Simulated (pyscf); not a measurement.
A first-order saddle from PySCF, ωB97X-D3(BJ)/def2-SVP:

```xyz
11

F     -2.0803    -0.9078     1.2860
C     -1.2238     0.0311     1.1401
F      0.6062    -1.5531     1.1169
Si    -0.9533     0.8956    -0.5495
O     -2.3335     0.8982    -1.4550
O     -0.6078     2.4652    -0.2062
O      0.1698    -0.1733    -0.8163
H     -0.5674     0.1126     2.0198
H     -2.4559     0.1313    -2.0256
H     -1.1060     3.1345    -0.6868
H      0.6053    -1.0931     0.2462
```
Charge 0, spin multiplicity 1.

Surface: singlet, charge 0. Lowest wavenumbers (cm⁻¹): 244i, 41, 113, 146, 215.

### Question
What reaction is this the transition state of?

### Answer
HO–Si(OH)(OH)–CH(F)–F <-> cyclic CH₃FO₃Si (SMILES O[Si]1(O)OC1F) + hydrogen fluoride (HF), a concerted two-bond exchange read from left to right: C–F, H–O broken and C–O, F–H formed. At ωB97M-D3(BJ)/def2-TZVP it lies +61.4 kcal/mol from the left side and +16.1 kcal/mol from the right (each side as separated species at their lowest minima found). On the product side the descent ends in a bound adduct, 8.2 kcal/mol under the separated species and 25.2 kcal/mol under the saddle at ωB97X-D3(BJ)/def2-TZVP. This is the saddle that the search found; another between the same sides may lie lower.
